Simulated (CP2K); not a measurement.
# C4H8O (ethyl vinyl ether): BLYP-D3(BJ)/DZVP-MOLOPT-SR-GTH (core potential)

What is the energy change on altering one bond length of C4H8O (ethyl vinyl ether) at BLYP-D3(BJ)/DZVP-MOLOPT-SR-GTH (core potential)? 

Program for the calculation: CP2K 2026.2.

**1. Starting point**

C4H8O: 13 atoms, total charge 0, spin state singlet. As SMILES, `C=COCC`. The coordinates come from a PBE0-D4/def2-TZVP relaxation. This is one conformer, not always the lowest.

Bond lengths: C1–C2 1.330 Å, C2–O3 1.343 Å, O3–C4 1.415 Å, C4–C5 1.506 Å, C1–H6 1.081 Å, C1–H7 1.081 Å, C2–H8 1.085 Å, C4–H9 1.098 Å, C4–H10 1.097 Å, C5–H11 1.091 Å, C5–H12 1.092 Å, C5–H13 1.092 Å. Some angles: C1–C2–O3 128.2°, C2–O3–C4 116.8°, O3–C4–C5 108.2°, C1–C2–H8 121.6°, O3–C2–H8 110.2°, C2–C1–H6 118.6°, C2–C1–H7 123.6°, O3–C4–H9 109.3°, O3–C4–H10 109.3°, C5–C4–H9 111.2°.

**2. The energy at BLYP-D3(BJ)/DZVP-MOLOPT-SR-GTH (core potential)**

Input file calc.inp:

```
&GLOBAL
 PROJECT calc
 RUN_TYPE ENERGY
 PRINT_LEVEL MEDIUM
&END GLOBAL
&FORCE_EVAL
 METHOD QS
 &DFT
  BASIS_SET_FILE_NAME BASIS_MOLOPT
  POTENTIAL_FILE_NAME GTH_POTENTIALS
  &QS
   METHOD GPW
   EPS_DEFAULT 1.0E-10
  &END QS
  ! plane-wave cutoff in Ry
  &MGRID
   CUTOFF 400
   REL_CUTOFF 50
   NGRIDS 4
  &END MGRID
  &POISSON
   PERIODIC NONE
   POISSON_SOLVER MULTIPOLE
  &END POISSON
  &SCF
   SCF_GUESS ATOMIC
   EPS_SCF 1.0E-06
   MAX_SCF 30
   &OT
    MINIMIZER DIIS
    PRECONDITIONER FULL_ALL
   &END OT
   &OUTER_SCF
    EPS_SCF 1.0E-06
    MAX_SCF 8
   &END OUTER_SCF
  &END SCF
  ! exchange and correlation
  &XC
   &XC_FUNCTIONAL BLYP
   &END XC_FUNCTIONAL
   &VDW_POTENTIAL
    POTENTIAL_TYPE PAIR_POTENTIAL
    &PAIR_POTENTIAL
     TYPE DFTD3(BJ)
     PARAMETER_FILE_NAME dftd3.dat
     REFERENCE_FUNCTIONAL BLYP
     R_CUTOFF 15
    &END PAIR_POTENTIAL
   &END VDW_POTENTIAL
  &END XC
  ! extra output
  &PRINT
   &MOMENTS
    PERIODIC F
    REFERENCE COM
    MAX_MOMENT 1
   &END MOMENTS
   &MO_CUBES
    NLUMO 5
    NHOMO -1
    WRITE_CUBE F
   &END MO_CUBES
   &HIRSHFELD OFF
   &END HIRSHFELD
  &END PRINT
 &END DFT
 &SUBSYS
  &CELL
   ABC 11.5 10.3 11.8
   PERIODIC NONE
  &END CELL
  &COORD
   UNIT bohr
   C     -2.8041646    -0.0315584     3.1157804
   C     -1.5325679    -1.8906710     1.9991413
   O      0.1506112    -1.7247530     0.1065806
   C      0.6595144     0.7230092    -0.8422509
   C      2.5800431     0.4858486    -2.9281306
   H     -4.0971152    -0.5003995     4.6258606
   H     -2.6184045     1.9362134     2.5989403
   H     -1.7665160    -3.8465375     2.5687047
   H     -1.1028442     1.5675278    -1.5367253
   H      1.3662720     1.9201507     0.6965530
   H      4.3284177    -0.3490324    -2.2206172
   H      1.8610023    -0.7033561    -4.4523837
   H      3.0143021     2.3479847    -3.7036742
  &END COORD
  &TOPOLOGY
   &CENTER_COORDINATES
   &END CENTER_COORDINATES
  &END TOPOLOGY
  &KIND C
   BASIS_SET DZVP-MOLOPT-SR-GTH-q4
   POTENTIAL GTH-BLYP-q4
  &END KIND
  &KIND O
   BASIS_SET DZVP-MOLOPT-SR-GTH-q6
   POTENTIAL GTH-BLYP-q6
  &END KIND
  &KIND H
   BASIS_SET DZVP-MOLOPT-SR-GTH-q1
   POTENTIAL GTH-BLYP-q1
  &END KIND
 &END SUBSYS
&END FORCE_EVAL
```

The run is started by

```sh
OMP_NUM_THREADS=1 cp2k.psmp calc.inp > calc.out
```

Output:

```text
CP2K| version string:                                       CP2K version 2026.2
[...]
 GLOBAL| Method name                                                        CP2K
[...]
 GLOBAL| Run type                                                         ENERGY
[...]
 DFT| Spin restricted Kohn-Sham (RKS) calculation                            RKS
 DFT| Multiplicity                                                             1
[...]
 DFT| Charge                                                                   0
[...]
 FUNCTIONAL| BECKE88:
 FUNCTIONAL| LYP:
[...]
 QS| Method:                                                                 GPW
[...]
 QS| Density cutoff [a.u.]:                                                200.0
[...]
 QS| Relative density cutoff [a.u.]:                                        25.0
[...]
                             - Atoms:                                         13
[...]
                             - Spherical basis functions:                    105
[...]
 Number of electrons:                                                         30
[...]
     1 OT DIIS     0.15E+00    1.4     0.14670782       -41.0724471597 -4.11E+01
[...]
    20 OT DIIS     0.15E+00    1.6     0.00000087       -43.4093907997 -1.10E-10
  *** SCF run converged in    20 steps ***
[...]
  Overlap energy of the core charge distribution:               0.00000345368535
  Self energy of the core charge distribution:               -106.40741619845311
  Core Hamiltonian energy:                                     32.97616067777379
  Hartree energy:                                              43.32428238667942
  Exchange-correlation energy:                                -13.28498006323816
  Dispersion energy:                                           -0.01744105616305
  Total energy:                                               -43.40939079971575
[...]
                     Mulliken Population Analysis
 #  Atom  Element  Kind  Atomic population                           Net charge
       1     C        1          4.162612                             -0.162612
       2     C        1          3.923130                              0.076870
       3     O        2          6.152139                             -0.152139
       4     C        1          4.015832                             -0.015832
       5     C        1          4.227402                             -0.227402
       6     H        3          0.959774                              0.040226
       7     H        3          0.976489                              0.023511
       8     H        3          0.951013                              0.048987
       9     H        3          0.926557                              0.073443
      10     H        3          0.926631                              0.073369
      11     H        3          0.926251                              0.073749
      12     H        3          0.926270                              0.073730
[...]
 HOMO - LUMO gap [eV] :    5.497720
 ENERGY| Total FORCE_EVAL ( QS ) energy [hartree]            -43.409390799715752
[...]
```

Wall time 33 s (1 thread of Arm Neoverse V1, shared host); peak memory 1 GiB.

**3. The distorted shape, same level**

Input file molecule.inp:

```
&GLOBAL
  PROJECT molecule
  RUN_TYPE ENERGY
  PRINT_LEVEL MEDIUM
&END GLOBAL

&FORCE_EVAL
  METHOD QUICKSTEP
  &DFT
    BASIS_SET_FILE_NAME BASIS_MOLOPT
    POTENTIAL_FILE_NAME GTH_POTENTIALS
    CHARGE 0
    MULTIPLICITY 1
    &QS
      METHOD GPW
      EPS_DEFAULT 1.0E-10
    &END QS
    &MGRID
      CUTOFF 400
      REL_CUTOFF 50
      NGRIDS 4
    &END MGRID
    &POISSON
      PERIODIC NONE
      POISSON_SOLVER MULTIPOLE
    &END POISSON
    &SCF
      SCF_GUESS ATOMIC
      EPS_SCF 1.0E-06
      MAX_SCF 80
      ADDED_MOS 10
      &DIAGONALIZATION
        ALGORITHM STANDARD
      &END DIAGONALIZATION
      &MIXING
        METHOD DIRECT_P_MIXING
        ALPHA 0.4
      &END MIXING
    &END SCF
    &XC
      &XC_FUNCTIONAL BLYP
      &END XC_FUNCTIONAL
      &VDW_POTENTIAL
        POTENTIAL_TYPE PAIR_POTENTIAL
        &PAIR_POTENTIAL
          TYPE DFTD3(BJ)
          PARAMETER_FILE_NAME dftd3.dat
          REFERENCE_FUNCTIONAL BLYP
          R_CUTOFF 15
        &END PAIR_POTENTIAL
      &END VDW_POTENTIAL
    &END XC
    &PRINT
      &MOMENTS
        PERIODIC F
        REFERENCE COM
        MAX_MOMENT 1
      &END MOMENTS
      &MO ON
        ENERGIES T
        OCCUPATION_NUMBERS T
        NDIGITS 6
        &EACH
          QS_SCF 0
        &END EACH
        ADD_LAST NUMERIC
      &END MO
      &HIRSHFELD OFF
      &END HIRSHFELD
    &END PRINT
  &END DFT
  &SUBSYS
    &CELL
      ABC [angstrom] 11.5 10.3 11.8
      PERIODIC NONE
    &END CELL
    &COORD
      UNIT bohr
      C     -2.8320343    -0.3267941     3.1933253
      C     -1.5604376    -2.1859067     2.0766862
      O      0.1227415    -2.0199887     0.1841255
      C      0.6316447     0.4277735    -0.7647060
      C      2.5521734     0.1906129    -2.8505857
      H     -4.1249849    -0.7956352     4.7034055
      H     -2.6184045     1.9362134     2.5989403
      H     -1.7943857    -4.1417732     2.6462496
      H     -1.1307138     1.2722921    -1.4591804
      H      1.3384023     1.6249150     0.7740980
      H      4.3005480    -0.6442681    -2.1430723
      H      1.8331326    -0.9985918    -4.3748388
      H      2.9864325     2.0527490    -3.6261293
    &END COORD
    &TOPOLOGY
      &CENTER_COORDINATES
      &END CENTER_COORDINATES
    &END TOPOLOGY
    &KIND C
      BASIS_SET DZVP-MOLOPT-SR-GTH-q4
      POTENTIAL GTH-BLYP-q4
    &END KIND
    &KIND O
      BASIS_SET DZVP-MOLOPT-SR-GTH-q6
      POTENTIAL GTH-BLYP-q6
    &END KIND
    &KIND H
      BASIS_SET DZVP-MOLOPT-SR-GTH-q1
      POTENTIAL GTH-BLYP-q1
    &END KIND
  &END SUBSYS
&END FORCE_EVAL
```

The run is started by

```sh
OMP_NUM_THREADS=1 cp2k.psmp -i molecule.inp > molecule.out 2>&1
```

Output, cut to the lines that bear on the results:

```text
CP2K| version string:                                       CP2K version 2026.2
[...]
 GLOBAL| Method name                                                        CP2K
[...]
 GLOBAL| Run type                                                         ENERGY
[...]
 DFT| Spin restricted Kohn-Sham (RKS) calculation                            RKS
 DFT| Multiplicity                                                             1
[...]
 DFT| Charge                                                                   0
[...]
 FUNCTIONAL| BECKE88:
 FUNCTIONAL| LYP:
[...]
 QS| Method:                                                                 GPW
[...]
 QS| Density cutoff [a.u.]:                                                200.0
[...]
 QS| Relative density cutoff [a.u.]:                                        25.0
[...]
                             - Atoms:                                         13
[...]
                             - Spherical basis functions:                    105
[...]
 Number of electrons:                                                         30
[...]
     1 P_Mix/Diag. 0.40E+00    1.5     0.91445303       -42.1461196194 -4.21E+01
[...]
    17 DIIS/Diag.  0.87E-06    1.6     0.00000067       -43.3962712757 -1.12E-12
  *** SCF run converged in    17 steps ***
[...]
  Overlap energy of the core charge distribution:               0.00000306959315
  Self energy of the core charge distribution:               -106.40741619845311
  Core Hamiltonian energy:                                     32.84645834297088
  Hartree energy:                                              43.42144420784201
  Exchange-correlation energy:                                -13.23933015388139
  Dispersion energy:                                           -0.01743054373212
  Total energy:                                               -43.39627127566057
[...]
                     Mulliken Population Analysis
 #  Atom  Element  Kind  Atomic population                           Net charge
       1     C        1          4.207282                             -0.207282
       2     C        1          3.932302                              0.067698
       3     O        2          6.155911                             -0.155911
[...]
 ENERGY| Total FORCE_EVAL ( QS ) energy [hartree]            -43.396271275660567
[...]
```

Wall time 31 s (1 thread of Arm Neoverse V1, shared host); peak memory 1 GiB.

**4. Results**

Level: BLYP-D3(BJ)/DZVP-MOLOPT-SR-GTH (core potential).

```
                                                         quantity          value
                                        first shape: total energy   -43.40939 Eh
                                       first shape: dipole moment         1.05 D
                                         first shape: HOMO energy       -5.15 eV
                                         first shape: LUMO energy        0.35 eV
                                       first shape: HOMO–LUMO gap        5.50 eV
                                   first shape: dispersion energy  -45.79 kJ/mol
                                    distorted shape: total energy   -43.39627 Eh
                                   distorted shape: dipole moment         1.04 D
                                     distorted shape: HOMO energy       -5.15 eV
                                     distorted shape: LUMO energy        0.36 eV
                                   distorted shape: HOMO–LUMO gap        5.51 eV
                               distorted shape: dispersion energy  -45.76 kJ/mol
energy change with the C1–H7 bond stretched from 1.081 to 1.243 Å       0.357 eV
```

With the C1–H7 bond stretched from 1.081 to 1.243 Å the energy rises by 0.36 eV (8.2 kcal/mol). The first shape isn't relaxed at this level, so the change isn't measured from a minimum.
